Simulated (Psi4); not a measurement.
**Si2H5Cl (SMILES [SiH3][SiH2]Cl): B3LYP/6-31G(d) (Cartesian functions)**

What is the energy change on altering one bond length of Si2H5Cl at B3LYP/6-31G* (Cartesian functions)? 

Program for the calculation: Psi4 1.11.

### 1 The molecule

Si2H5Cl has 8 atoms, charge 0, and is taken as a singlet. As SMILES, `[SiH3][SiH2]Cl`. The coordinates come from a PBE0-D4/def2-TZVP relaxation.

Bond lengths: Si1–Si2 2.338 Å, Si2–Cl3 2.065 Å, Si1–H4 1.488 Å, Si1–H5 1.486 Å, Si1–H6 1.486 Å, Si2–H7 1.485 Å, Si2–H8 1.485 Å. Some angles: Si1–Si2–Cl3 108.7°, Si1–Si2–H7 111.9°, Si1–Si2–H8 111.8°, Cl3–Si2–H7 107.7°, Cl3–Si2–H8 107.7°, Si2–Si1–H4 109.6°, Si2–Si1–H5 109.6°, Si2–Si1–H6 109.6°, H7–Si2–H8 108.8°, H4–Si1–H5 109.3°.

### 2 The energy at B3LYP/6-31G(d) (Cartesian functions)

File job.py:

```python
import psi4

psi4.set_memory('2200 MB')
psi4.set_num_threads(1)
psi4.set_output_file('run.log', False)

m = psi4.geometry("""
0 1
Si    -0.706500     0.881800    -0.390300
Si     0.573400    -0.938800     0.325900
Cl     2.431600    -0.252900     0.908000
H     -2.053000     0.410100    -0.813000
H     -0.034300     1.540700    -1.540000
H     -0.854500     1.855700     0.722100
H     -0.041800    -1.622800     1.491400
H      0.777200    -1.930900    -0.759900
symmetry c1
no_reorient
no_com
""")

psi4.set_options({
    'basis': '6-31G*',
    'puream': False,
    'e_convergence': 1e-09,
    'd_convergence': 1e-08,
    'scf_type': 'pk',
    'dft_radial_points': 99,
    'dft_spherical_points': 590,
})

e, wfn = psi4.energy("B3LYP", molecule=m, return_wfn=True)
psi4.oeprop(wfn, "DIPOLE", "QUADRUPOLE", "LOWDIN_CHARGES", title="B3LYP")
print(f'total energy {e:.8f} hartree = {e * 27.211386:.5f} eV')
for k, v in sorted(psi4.core.scalar_variables().items()):
    print(f'{k:45s} {v:18.10f}')
```

On the command line:

```sh
python job.py
```

run.log (excerpt; [...] marks lines left out):

```text
[...]
  Running in c1 symmetry.
[...]
  Nuclear repulsion =  191.508261788930213
[...]
  Multiplicity = 1
[...]
  Nalpha       = 25
  Nbeta        = 25
[...]
    Number of basis functions: 67
[...]
   @RKS iter   1: -1042.17661252654375   -3.34558e-01   3.94388e-03 DIIS/ADIIS
[...]
   @RKS iter  10: -1042.22927078017665    1.13687e-12   1.70268e-09 DIIS
[...]
    Orbital Energies [Eh]
    ---------------------
    Doubly Occupied:
       1A   -101.536827     2A    -66.167650     3A    -66.132968
       4A     -9.456090     5A     -7.217492     6A     -7.211123
       7A     -7.211115     8A     -5.318192     9A     -5.288519
      10A     -3.678804    11A     -3.675315    12A     -3.675070
      13A     -3.646581    14A     -3.646489    15A     -3.646385
      16A     -0.828417    17A     -0.576392    18A     -0.516053
      19A     -0.396666    20A     -0.392134    21A     -0.363757
      22A     -0.359220    23A     -0.352138    24A     -0.316258
      25A     -0.291897
[...]
  @RKS Final Energy: -1042.22927078017665
   => Energetics <=
    Nuclear Repulsion Energy =            191.5082617889302128
    One-Electron Energy =               -1822.3869381330730448
    Two-Electron Energy =                 646.6494149888992524
    DFT Exchange-Correlation Energy =     -58.0000094249331255
    Empirical Dispersion Energy =           0.0000000000000000
    VV10 Nonlocal Energy =                  0.0000000000000000
    Total Energy =                      -1042.2292707801766483
[...]
 Multipole Moments:
 ------------------------------------------------------------------------------------
     Multipole            Electronic (a.u.)      Nuclear  (a.u.)        Total (a.u.)
 ------------------------------------------------------------------------------------
 L = 1.  Multiply by 2.5417464519 to convert [e a0] to [Debye]
 Dipole X            :        -71.0701028           70.4251794           -0.6449234
 Dipole Y            :          9.0287121           -9.1547782           -0.1260661
 Dipole Z            :        -25.9833705           25.7664157           -0.2169548
 Magnitude           :                                                    0.6920175
 L = 2.  Multiply by 1.3450342976 to convert [e a0^2] to [Debye ang]
 Quadrupole XX       :       -454.7879777          420.1661158          -34.6218619
 Quadrupole XY       :        109.7579312         -109.3664029            0.3915284
[...]
```

On the terminal:

```text
total energy -1042.22927078 hartree = -28360.50299 eV
CURRENT ENERGY                                  -1042.2292707802
CURRENT REFERENCE ENERGY                        -1042.2292707802
DD SOLVATION ENERGY                                 0.0000000000
DFT FUNCTIONAL TOTAL ENERGY                     -1042.2292707802
DFT TOTAL ENERGY                                -1042.2292707802
DFT VV10 ENERGY                                     0.0000000000
DFT XC ENERGY                                     -58.0000094249
GRID ELECTRONS ALPHA                               24.9999997545
GRID ELECTRONS BETA                                24.9999997545
GRID ELECTRONS TOTAL                               49.9999995089
NUCLEAR REPULSION ENERGY                          191.5082617889
ONE-ELECTRON ENERGY                             -1822.3869381331
PCM POLARIZATION ENERGY                             0.0000000000
PE ENERGY                                           0.0000000000
SCF ITERATION ENERGY                            -1042.2292707802
SCF ITERATIONS                                     10.0000000000
SCF TOTAL ENERGY                                -1042.2292707802
TWO-ELECTRON ENERGY                               646.6494149889
XC GRID RADIAL POINTS                              99.0000000000
XC GRID SPHERICAL POINTS                          590.0000000000
XC GRID TOTAL POINTS                           442187.0000000000
```

Run time: 12 s. Hardware: 1 thread of AMD EPYC 7B13 (Zen 3), shared host; peak memory 0.95 GiB.

### 3 The distorted shape

File job.dat:

```
memory 2200 mb

molecule {
  0 1
  Si    -0.614201     0.984421    -0.565162
  Si     0.665699    -0.836179     0.151038
  Cl     2.523899    -0.150279     0.733138
  H     -1.960701     0.512721    -0.987862
  H      0.057999     1.643321    -1.714862
  H     -0.762201     1.958321     0.547238
  H     -0.041800    -1.622800     1.491400
  H      0.869499    -1.828279    -0.934762
  symmetry c1
  no_reorient
  no_com
}

set {
  basis                6-31G*
  puream               false
  e_convergence        1e-09
  d_convergence        1e-08
  scf_type             pk
  dft_radial_points    99
  dft_spherical_points 590
}

energy_value, wavefunction = energy('b3lyp', return_wfn=True)
oeprop(wavefunction, 'QUADRUPOLE', 'LOWDIN_CHARGES', 'MAYER_INDICES', title='B3LYP')
print_variables()
```

On the command line:

```sh
psi4 -i job.dat -o job.out -n 1
```

job.out (excerpt; [...] marks lines left out):

```text
[...]
  Running in c1 symmetry.
[...]
  Nuclear repulsion =  190.542387111426194
[...]
  Multiplicity = 1
[...]
  Nalpha       = 25
  Nbeta        = 25
[...]
    Number of basis functions: 67
[...]
   @RKS iter   1: -1042.16457104556684   -3.74450e-01   3.94920e-03 ADIIS/DIIS
[...]
   @RKS iter  10: -1042.21737670988887   -3.86535e-12   2.52747e-09 DIIS
[...]
    Orbital Energies [Eh]
    ---------------------
    Doubly Occupied:
       1A   -101.540056     2A    -66.180826     3A    -66.135869
       4A     -9.459263     5A     -7.220697     6A     -7.214316
       7A     -7.214243     8A     -5.327855     9A     -5.291314
      10A     -3.688514    11A     -3.685419    12A     -3.684784
      13A     -3.649450    14A     -3.649258    15A     -3.649147
      16A     -0.831157    17A     -0.575446    18A     -0.511467
      19A     -0.398460    20A     -0.381919    21A     -0.365431
      22A     -0.358812    23A     -0.353825    24A     -0.313947
      25A     -0.292633
[...]
  @RKS Final Energy: -1042.21737670988887
   => Energetics <=
    Nuclear Repulsion Energy =            190.5423871114261942
    One-Electron Energy =               -1820.3138085200987462
    Two-Electron Energy =                 645.5146118121699601
    DFT Exchange-Correlation Energy =     -57.9605671133862685
    Empirical Dispersion Energy =           0.0000000000000000
    VV10 Nonlocal Energy =                  0.0000000000000000
    Total Energy =                      -1042.2173767098888675
[...]
 Multipole Moments:
 ------------------------------------------------------------------------------------
     Multipole            Electronic (a.u.)      Nuclear  (a.u.)        Total (a.u.)
 ------------------------------------------------------------------------------------
 L = 1.  Multiply by 2.5417464519 to convert [e a0] to [Debye]
 Dipole X            :        -79.5559870           78.9717512           -0.5842358
 Dipole Y            :         -0.3847205            0.3475754           -0.0371451
 Dipole Z            :         -9.9025664            9.5747925           -0.3277738
 Magnitude           :                                                    0.6709299
 L = 2.  Multiply by 1.3450342976 to convert [e a0^2] to [Debye ang]
 Quadrupole XX       :       -480.9463454          446.2514583          -34.6948871
 Quadrupole XY       :         95.2228580          -95.0983323            0.1245258
[...]
```

It took 13 s on 1 thread of AMD EPYC 7B13 (Zen 3), shared host; peak memory 0.95 GiB.

### 4 What came out

Level: B3LYP/6-31G* (Cartesian functions).

| quantity | value |
| --- | --- |
| first shape: total energy | -1042.22927 Eh |
| first shape: dipole moment | 1.76 D |
| first shape: HOMO energy | -7.94 eV |
| first shape: LUMO energy | -0.59 eV |
| first shape: HOMO–LUMO gap | 7.35 eV |
| distorted shape: total energy | -1042.21738 Eh |
| distorted shape: dipole moment | 1.71 D |
| distorted shape: HOMO energy | -7.96 eV |
| distorted shape: LUMO energy | -0.62 eV |
| distorted shape: HOMO–LUMO gap | 7.34 eV |
| energy change with the Si2–H7 bond stretched from 1.485 to 1.708 Å | 0.324 eV |

**Reading.** With the Si2–H7 bond stretched from 1.485 to 1.708 Å the energy rises by 0.32 eV (7.5 kcal/mol). The first shape isn't relaxed at this level, so the change isn't measured from a minimum.
